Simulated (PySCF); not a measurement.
# SiH4 (silane): levels of theory compared

Aim: a comparison of 6 runs (HF/STO-3G, HF/3-21G, SVWN5/cc-pVTZ, wB97M-V/cc-pVTZ, SCS-MP2/cc-pVTZ, CCSD(T)/cc-pVTZ) of SiH4 (silane). The job is set up through a Python script.

The results are computed with PySCF 2.14.0.

7 further runs of the same task are left out: 7 set aside as unsound or not needed. Runs told in other sessions of the task aren't counted.

## 1. Starting point

SiH4 has 5 atoms, charge 0, and is taken as a singlet. SMILES: `[SiH4]`. Geometry: relaxed at PBE0-D4/def2-TZVP.

Bond lengths: Si1–H2 1.485 Å, Si1–H3 1.485 Å, Si1–H4 1.485 Å, Si1–H5 1.485 Å. Angles: H2–Si1–H3 109.5°, H2–Si1–H4 109.5°, H2–Si1–H5 109.5°, H3–Si1–H4 109.5°, H3–Si1–H5 109.5°, H4–Si1–H5 109.5°.

## 2. A single-point energy at HF/STO-3G (run 1)

input.py

```python
# [SiH4]
from pyscf import gto, scf

system = gto.M(
    atom=[
    ('Si', (-0.000000, 0.000000, -0.000100)),
    ('H', (0.967600, -0.688400, 0.890900)),
    ('H', (-1.331000, 0.044900, 0.656000)),
    ('H', (-0.105100, -0.740300, -1.282600)),
    ('H', (0.468500, 1.383800, -0.264200)),
],
    max_memory=1860,
    charge=0,
    verbose=3,
    basis='sto-3g',
)

mf = scf.RHF(system)
mf.conv_tol = 1e-10
mf.kernel()
if not mf.converged:
    mf = mf.newton().run(mf.mo_coeff, mf.mo_occ)

e_tot = mf.e_tot
print('E = %.10f Eh' % e_tot)
```

Run with:

```bash
OMP_NUM_THREADS=1 python input.py
```

Standard output:

```text
converged SCF energy = -287.909069067248
E = -287.9090690672 Eh
```

It took 0.83 s on 1 thread of Arm Neoverse N1, shared host; peak memory 0.098 GiB.

## 3. A single-point energy at HF/3-21G (run 2)

job.py

```python
# [SiH4]
from pyscf import gto

molecule = gto.Mole()
molecule.atom = '''
Si     0.000000     0.000000    -0.000100
H      0.967600    -0.688400     0.890900
H     -1.331000     0.044900     0.656000
H     -0.105100    -0.740300    -1.282600
H      0.468500     1.383800    -0.264200
'''
molecule.max_memory = 1860
molecule.spin = 0
molecule.charge = 0
molecule.verbose = 3
molecule.basis = '3-21g'
molecule.build()

myscf = molecule.RHF()
myscf.conv_tol = 1e-10
myscf.kernel()
if not myscf.converged:
    myscf = myscf.newton().run(myscf.mo_coeff, myscf.mo_occ)

e_final = myscf.e_tot
print('E(%s) = %.9f' % ('HF', e_final))
```

Run with:

```bash
OMP_NUM_THREADS=1 python job.py
```

Standard output:

```text
converged SCF energy = -289.686976459433
E(HF) = -289.686976459
```

Wall time 1 s (1 thread of Arm Neoverse N1, shared host); peak memory 0.12 GiB.

Runs 3 to 5 aren't shown in full; the table further down has their settings and results.

## 4. The energy at CCSD(T)/cc-pVTZ (run 6)

mol.xyz

```xyz
5
H4Si
Si     0.000000     0.000000    -0.000100
H      0.967600    -0.688400     0.890900
H     -1.331000     0.044900     0.656000
H     -0.105100    -0.740300    -1.282600
H      0.468500     1.383800    -0.264200
```

run.py

```python
# [SiH4]
from pyscf import gto, scf, cc

mol = gto.Mole()
mol.atom = 'mol.xyz'
mol.spin = 0
mol.basis = 'cc-pvtz'
mol.verbose = 3
mol.max_memory = 1860
mol.build()

calc0 = scf.RHF(mol)
calc0.conv_tol = 1e-10
calc0.kernel()
if not calc0.converged:
    calc0 = calc0.newton().run(calc0.mo_coeff, calc0.mo_occ)

mycc = cc.CCSD(calc0, frozen=5)
mycc.kernel()
e_t = mycc.ccsd_t()
e_tot = mycc.e_tot + e_t
print(f'total energy: {e_tot:.8f} hartree')
```

Run with:

```bash
OMP_NUM_THREADS=1 python run.py
```

Standard output:

```text
converged SCF energy = -291.26051242582
E(CCSD) = -291.433512342644  E_corr = -0.1729999168243934
CCSD(T) correction = -0.00383182170911313
total energy: -291.43734416 hartree
```

It took 13 s on 1 thread of Arm Neoverse N1, shared host; peak memory 0.39 GiB.

## 5. The series

```tsv
run	level	integration grid	nlc grid	energy (Eh)	dipole moment (D) of the reference	HOMO energy (eV)	LUMO energy (eV)	wall time
1	HF/STO-3G	–	–	-287.909069	0.00	-11.44	14.05	0.83 s
2	HF/3-21G	–	–	-289.686976	0.00	-13.18	5.00	1 s
3	SVWN5/cc-pVTZ	5	–	-290.675827	0.00	-8.52	0.14	7.8 s
4	wB97M-V/cc-pVTZ	5	1	-291.848112	0.00	-12.14	2.92	44 s
5	SCS-MP2/cc-pVTZ	–	–	-291.419788	0.00	-13.22	4.18	2.2 s
6	CCSD(T)/cc-pVTZ	–	–	-291.437344	0.00	-13.22	4.18	13 s
```

## 6. Results

```
                                          quantity          value
                               run 6: total energy  -291.43734 Eh
       run 6: dipole moment (Hartree–Fock density)         0.00 D
        run 6: HOMO energy (Hartree–Fock orbitals)      -13.22 eV
        run 6: LUMO energy (Hartree–Fock orbitals)        4.18 eV
      run 6: HOMO–LUMO gap (Hartree–Fock orbitals)       17.40 eV
run 6: correlation energy (5 core orbitals frozen)     -176.8 mEh
                             run 6: (T) correction      -3.83 mEh
                              run 6: T1 diagnostic          0.011
```

Over runs 1, 2, 3, 4 the HOMO–LUMO gap runs from 8.66 eV (SVWN5/cc-pVTZ) to 25.49 eV (HF/STO-3G). The two ends differ in method and basis. Totals of different functionals can't be ranked against each other. In run 1 the basis is minimal, so the values are rough. All runs together took 69 s, the longest 44 s.
